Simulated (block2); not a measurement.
**DMRG/STO-3G run of CH2N (SMILES C=[N])**

Aim: the vertical ionisation energy of CH2N at DMRG/STO-3G, from 2 runs. 

Program for the calculation: block2 0.5.4.

2 further runs of the same task are left out: 1 that didn't finish, 1 set aside as unsound or not needed.

## Step 1: The system as given

CH2N: 4 atoms, total charge 0, spin state doublet. SMILES: `C=[N]`. The coordinates come from a PBE0-D4/def2-TZVP relaxation.

Bond lengths: C1–N2 1.237 Å, C1–H3 1.099 Å, C1–H4 1.099 Å. Angles: N2–C1–H3 121.4°, N2–C1–H4 121.4°, H3–C1–H4 117.1°.

## Step 2: A single-point energy at DMRG/STO-3G

Input file job.py:

```python
import numpy as np
from pyscf import cc, dft, gto, mcscf, mp, scf
from pyblock2._pyscf.ao2mo import integrals as itg
from pyblock2.driver.core import DMRGDriver, SymmetryTypes

mol = gto.M(atom=[
    ("C", (-0.013600, -0.011010, -0.014470)),
    ("N", (0.727340, 0.588370, 0.773760)),
    ("H", (-0.870960, 0.487800, -0.486820)),
    ("H", (0.157230, -1.065160, -0.272460)),
], basis="sto-3g", spin=1, verbose=3, max_memory=2000)
print("nao = %d" % (mol.nao))
mf = scf.ROHF(mol)
mf.conv_tol = 1e-10
mf.max_cycle = 200
mf.kernel()
if not mf.converged:
    mf = mf.newton().run(mf.mo_coeff, mf.mo_occ)
print(f"E(HF) = {mf.e_tot:.10f}")
# MP2, CCSD and CCSD(T) with the same frozen core
ref = scf.UHF(mol).run(mf.make_rdm1(), conv_tol=1e-10)
pt = mp.MP2(ref, frozen=2).run()
mycc = cc.CCSD(ref, frozen=2)
mycc.max_cycle = 150
mycc.kernel()
print("MP2 total energy = %.10f" % (pt.e_tot))
if mycc.converged:
    print(f"CCSD total energy = {mycc.e_tot:.10f}")
    print(f"E(CCSD(T)) = {mycc.e_tot + mycc.ccsd_t():.10f}")
# a few density functionals on the same geometry and basis
ks = dft.UKS(mol, xc="b3lyp").set(conv_tol=1e-9, verbose=3).run(mf.make_rdm1())
if ks.converged:
    print(f"E(B3LYP) = {ks.e_tot:.8f}")
ks = dft.UKS(mol, xc="blyp").set(conv_tol=1e-9, verbose=3).run(mf.make_rdm1())
if ks.converged:
    print(f"E(BLYP) = {ks.e_tot:.8f}")
ks = dft.UKS(mol, xc="wb97x").set(conv_tol=1e-9, verbose=3).run(mf.make_rdm1())
if ks.converged:
    print(f"E(wB97X) = {ks.e_tot:.8f}")
ks = dft.UKS(mol, xc="tpss").set(conv_tol=1e-9, verbose=3).run(mf.make_rdm1())
if ks.converged:
    print("E(TPSS) = %.8f" % (ks.e_tot))
# natural orbitals of MP2 give a compact matrix product state
occ_no, mo = mcscf.addons.make_natural_orbitals(mp.MP2(mf.to_uhf(), frozen=2).run())
mf.mo_coeff = mo
ncas, n_elec, spin, ecore, h1e, g2e, orb_sym = itg.get_rhf_integrals(mf, ncore=2, ncas=10, pg_symm=False, g2e_symm=1)
dmrg = DMRGDriver(scratch="./tmp", symm_type=SymmetryTypes.SU2, stack_mem=1500 << 20, n_threads=1)
# order the orbitals along the chain
idx = dmrg.orbital_reordering(h1e, g2e, method="fiedler")
print("orbital order:", idx.tolist())
h1e = h1e[np.ix_(idx, idx)]
g2e = g2e[np.ix_(idx, idx, idx, idx)]
orb_sym = np.array(orb_sym)[idx]
dmrg.initialize_system(n_sites=ncas, n_elec=n_elec, spin=spin, orb_sym=orb_sym)
mpo = dmrg.get_qc_mpo(h1e=h1e, g2e=g2e, ecore=ecore, iprint=1)
occs = np.array([1.9] * 5 + [1.0] * 1 + [0.1] * 4)[idx]
psi = dmrg.get_random_mps(tag="GS", bond_dim=25, nroots=1, occs=occs)
bond_dims = [25] * 2 + [50] * 3 + [75] * 3 + [100] * 2
noises = [0.001] * 2 + [0.0001] * 3 + [0.0001] * 3 + [1e-05] * 2 + [0]
thrds = [1e-07] * 10
e = dmrg.dmrg(mpo, psi, n_sweeps=16, tol=1e-06, bond_dims=bond_dims, noises=noises, thrds=thrds, iprint=1)
ms, dws, es = dmrg.get_dmrg_results()
print("DW = %.3e" % (dws[-1]))
print(f"final energy = {e:.10f}")
dm1 = dmrg.get_1pdm(psi)
print("natural occupations =", np.round(np.linalg.eigvalsh(dm1)[::-1], 5).tolist())
c_act = mf.mo_coeff[:, 2:12][:, idx]
dm_ao = c_act @ dm1 @ c_act.T + 2 * mf.mo_coeff[:, :2] @ mf.mo_coeff[:, :2].T
print("dipole / D =", np.round(scf.hf.dip_moment(mol, dm_ao, verbose=0), 4).tolist())
print(f"max block entropy = {max(dmrg.get_bipartite_entanglement(psi)):.4f}")
csf, coef = dmrg.get_csf_coefficients(psi, cutoff=0.1, iprint=1)
print("c0^2 = %.4f" % (np.max(np.abs(coef)) ** 2))
# FCI check
ci = mcscf.CASCI(mf, 10, (6, 5))
ci.fix_spin_(ss=0.75)
ci.fcisolver.conv_tol = 1e-10
ci.fcisolver.max_cycle = 200
ci.kernel()
print("exact diagonalisation = %.10f" % (ci.e_tot))
```

Command:

```
$ python job.py
```

Log:

```text
nao = 12
converged SCF energy = -92.2308354032889
[... 1 line left out ...]
SCF not converged.
SCF energy = -92.2245054536623 after 50 cycles  <S^2> = 0.8817822  2S+1 = 2.1277051
[... 4 lines left out ...]
CCSD total energy = -92.3646678272
[... 4 lines left out ...]
converged SCF energy = -92.7198638671333  <S^2> = 0.75715368  2S+1 = 2.0071409
[... 3 lines left out ...]
converged SCF energy = -92.8026189794488  <S^2> = 0.7599849  2S+1 = 2.0099601
[... 4 lines left out ...]
integral symmetrize error =  0.0
integral cutoff error =  0.0
[... 42 lines left out ...]
Sweep =    8 | Direction =  forward | Bond dimension =  100 | Noise =  1.00e-05 | Dav threshold =  1.00e-07
Time elapsed =      3.362 | E =     -92.3662678831 | DE = -2.77e-05 | DW = 2.59999e-06

Sweep =    9 | Direction = backward | Bond dimension =  100 | Noise =  1.00e-05 | Dav threshold =  1.00e-07
Time elapsed =      4.066 | E =     -92.3662753999 | DE = -7.52e-06 | DW = 3.80602e-06

Sweep =   10 | Direction =  forward | Bond dimension =  100 | Noise =  0.00e+00 | Dav threshold =  1.00e-07
Time elapsed =      4.754 | E =     -92.3662753828 | DE = 1.71e-08 | DW = 3.22579e-06

DW = 3.226e-06
final energy = -92.3662753828
natural occupations = [1.9938, 1.98225, 1.97544, 1.97264, 1.89273, 1.00202, 0.11146, 0.02585, 0.02326, 0.02056]
dipole / D = [-1.0363, -0.8383, -1.1025]
max block entropy = 0.2989
mps center changed (temporarily)
DTRIE T =      0.001
Number of CSF =          3 (cutoff =       0.1)
Sum of weights of included CSF =    0.946261251890933

CSF          0 002220-202  =    0.947659492367298
CSF          1 002220-220  =   -0.189709207156324
CSF          2 002220+2--  =   -0.110513144635414
c0^2 = 0.8981
CASCI E = -92.3662848812251  E(CI) = -31.4392613819883  S^2 = 0.7500000
exact diagonalisation = -92.3662848812
```

It took 11 s on 1 thread of Arm Neoverse V1, shared host; peak memory 0.27 GiB.

## Step 3: The singlet cation: a single-point energy at DMRG/STO-3G

Input file dmrg.py:

```python
import numpy as np
from pyscf import cc, dft, gto, mcscf, mp, scf
from pyblock2._pyscf.ao2mo import integrals as itg
from pyblock2.driver.core import DMRGDriver, SymmetryTypes

geom = """
C     -0.013600    -0.011010    -0.014470
N      0.727340     0.588370     0.773760
H     -0.870960     0.487800    -0.486820
H      0.157230    -1.065160    -0.272460
"""
mol = gto.M(
    atom=geom,
    basis="sto-3g",
    charge=1,
    spin=0,
    verbose=3,
    max_memory=2000,
)
print("nao                      = %d" % (mol.nao))
mf = scf.RHF(mol)
mf.conv_tol = 1e-10
mf.max_cycle = 200
mf.kernel()
if not mf.converged:
    mf = mf.newton().run(mf.mo_coeff, mf.mo_occ)
print("SCF energy               = %.10f" % (mf.e_tot))
# MP2, CCSD and CCSD(T) with the same frozen core
ref = mf
pt = mp.MP2(ref, frozen=2).run()
mycc = cc.CCSD(ref, frozen=2)
mycc.max_cycle = 150
mycc.kernel()
print("E(MP2)                   = %.10f" % (pt.e_tot))
if mycc.converged:
    print("CCSD total energy        = %.10f" % (mycc.e_tot))
    print("E(CCSD(T))               = %.10f" % (mycc.e_tot + mycc.ccsd_t()))
    print(f"T1                       = {mycc.get_t1_diagnostic():.4f}")
# a few density functionals on the same geometry and basis
ks = dft.RKS(mol, xc="b3lyp").set(conv_tol=1e-9, verbose=3).run()
if ks.converged:
    print(f"E(B3LYP)                 = {ks.e_tot:.8f}")
ks = dft.RKS(mol, xc="blyp").set(conv_tol=1e-9, verbose=3).run()
if ks.converged:
    print(f"E(BLYP)                  = {ks.e_tot:.8f}")
ks = dft.RKS(mol, xc="wb97x").set(conv_tol=1e-9, verbose=3).run()
if ks.converged:
    print("E(wB97X)                 = %.8f" % (ks.e_tot))
ks = dft.RKS(mol, xc="tpss").set(conv_tol=1e-9, verbose=3).run()
if ks.converged:
    print(f"E(TPSS)                  = {ks.e_tot:.8f}")
# rotate to MP2 natural orbitals
occ_no, mo = mcscf.addons.make_natural_orbitals(mp.MP2(mf, frozen=2).run())
mf.mo_coeff = mo
ncas, n_elec, spin, ecore, h1e, g2e, orb_sym = itg.get_rhf_integrals(mf, ncore=2, ncas=10, pg_symm=False, g2e_symm=1)
dmrg = DMRGDriver(scratch="./tmp", symm_type=SymmetryTypes.SU2, stack_mem=1500 << 20, n_threads=1)
# orbital ordering
idx = dmrg.orbital_reordering(h1e, g2e, method="fiedler")
print("orbital order:", idx.tolist())
h1e = h1e[np.ix_(idx, idx)]
g2e = g2e[np.ix_(idx, idx, idx, idx)]
orb_sym = np.array(orb_sym)[idx]
dmrg.initialize_system(n_sites=ncas, n_elec=n_elec, spin=spin, orb_sym=orb_sym)
mpo = dmrg.get_qc_mpo(h1e=h1e, g2e=g2e, ecore=ecore, iprint=1)
occs = np.array([1.8] * 5 + [0.2] * 5)[idx]
psi = dmrg.get_random_mps(tag="GS", bond_dim=50, nroots=1, occs=occs)
bond_dims = [50] * 4 + [75] * 3 + [100] * 4
noises = [0.0001] * 4 + [0.0001] * 3 + [1e-05] * 4 + [0]
thrds = [1e-07] * 11
e = dmrg.dmrg(mpo, psi, n_sweeps=17, tol=1e-06, bond_dims=bond_dims, noises=noises, thrds=thrds, iprint=2)
ms, dws, es = dmrg.get_dmrg_results()
print("discarded weight         = %.3e" % (dws[-1]))
print(f"final energy             = {e:.10f}")
dm1 = dmrg.get_1pdm(psi)
print("NOONs                    =", np.round(np.linalg.eigvalsh(dm1)[::-1], 5).tolist())
c_act = mf.mo_coeff[:, 2:12][:, idx]
dm_ao = c_act @ dm1 @ c_act.T + 2 * mf.mo_coeff[:, :2] @ mf.mo_coeff[:, :2].T
print("dipole / D               =", np.round(scf.hf.dip_moment(mol, dm_ao, verbose=0), 4).tolist())
print("max block entropy        = %.4f" % (max(dmrg.get_bipartite_entanglement(psi))))
csf, coef = dmrg.get_csf_coefficients(psi, cutoff=0.1, iprint=1)
print("leading coefficient squared = %.4f" % (np.max(np.abs(coef)) ** 2))
# exact diagonalisation in the same space
ci = mcscf.CASCI(mf, 10, (5, 5))
ci.fix_spin_(ss=0)
ci.fcisolver.conv_tol = 1e-10
ci.fcisolver.max_cycle = 200
ci.kernel()
print("exact diagonalisation    = %.10f" % (ci.e_tot))
```

Command:

```
$ python dmrg.py
```

Log:

```text
nao                      = 12
[... 1 line left out ...]
SCF energy               = -91.9039662047
[... 75 lines left out ...]
 <-- Site =    2-   3 .. Mmps =   50 Ndav =   7 E =    -92.0401674343 Error = 7.77e-08 FLOPS = 1.94e+09 Tdav = 0.00 T = 0.02
[... 49 lines left out ...]
 --> Site =    2-   3 .. Mmps =   35 Ndav =   2 E =    -92.0524953823 Error = 0.00e+00 FLOPS = 1.95e+09 Tdav = 0.00 T = 0.02
[... 40 lines left out ...]
 --> Site =    7-   8 .. Mmps =   73 Ndav =   1 E =    -92.0528804002 Error = 4.02e-20 FLOPS = 1.12e+09 Tdav = 0.00 T = 0.02
[... 49 lines left out ...]
 <-- Site =    5-   6 .. Mmps =  100 Ndav =   1 E =    -92.0529871047 Error = 1.31e-08 FLOPS = 3.36e+09 Tdav = 0.01 T = 0.14
[... 35 lines left out ...]
 <-- Site =    5-   6 .. Mmps =   97 Ndav =   1 E =    -92.0529871050 Error = 1.39e-20 FLOPS = 3.34e+09 Tdav = 0.01 T = 0.13
 <-- Site =    4-   5 .. Mmps =  100 Ndav =   4 E =    -92.0530187570 Error = 7.68e-06 FLOPS = 3.96e+09 Tdav = 0.12 T = 0.27
 <-- Site =    3-   4 .. Mmps =  100 Ndav =   3 E =    -92.0529905380 Error = 2.43e-07 FLOPS = 3.50e+09 Tdav = 0.02 T = 0.08
 <-- Site =    2-   3 .. Mmps =   98 Ndav =   1 E =    -92.0529894227 Error = 8.02e-20 FLOPS = 2.29e+09 Tdav = 0.00 T = 0.04
 <-- Site =    1-   2 .. Mmps =   67 Ndav =   1 E =    -92.0529894227 Error = 8.67e-20 FLOPS = 1.47e+09 Tdav = 0.00 T = 0.03
 <-- Site =    0-   1 .. Mmps =   32 Ndav =   1 E =    -92.0529894227 Error = 5.54e-21 FLOPS = 5.04e+08 Tdav = 0.00 T = 0.01
[... 8 lines left out ...]
discarded weight         = 7.682e-06
final energy             = -92.0530187570
NOONs                    = [1.98534, 1.97332, 1.9606, 1.95069, 1.91345, 0.08969, 0.07043, 0.02286, 0.01777, 0.01585]
dipole / D               = [-0.0255, -0.0206, -0.0271]
max block entropy        = 0.4194
DTRIE T =      0.001
Number of CSF =          4 (cutoff =       0.1)
Sum of weights of included CSF =    0.928689840041375

CSF          0 0022220002  =   -0.935544897237487
CSF          1 0022220020  =    0.154873557246403
CSF          2 00+222-0+-  =    0.130727450387986
CSF          3 00+222-002  =    0.111220952500756
leading coefficient squared = 0.8752
CASCI E = -92.0530209776306  E(CI) = -31.1253516211306  S^2 = 0.0000000
exact diagonalisation    = -92.0530209776
```

Run time: 10 s. Hardware: 1 thread of Arm Neoverse V1, shared host; peak memory 0.28 GiB.

## Step 4: What came out

Level: DMRG/STO-3G, 2 core orbitals frozen.

| quantity | value |
| --- | --- |
| run 1, DMRG/STO-3G: total energy | -92.36628 Eh |
| run 1, DMRG/STO-3G: dipole moment (of the density that the program reports) | 1.73 D |
| singlet cation: total energy | -92.05302 Eh |
| singlet cation: T1 diagnostic of the CCSD step | 0.036 |
| vertical ionisation energy (to the singlet cation) | 8.524 eV |

**Reading.** The vertical ionisation energy comes to 8.52 eV (822 kJ/mol). Only the singlet of the ionised species was computed; a triplet could lie lower. In a minimal basis such a difference can be off by several eV, whatever the method. The T1 diagnostic (singlet cation) of 0.036 is above the customary mark for such species, so a single reference may not serve.
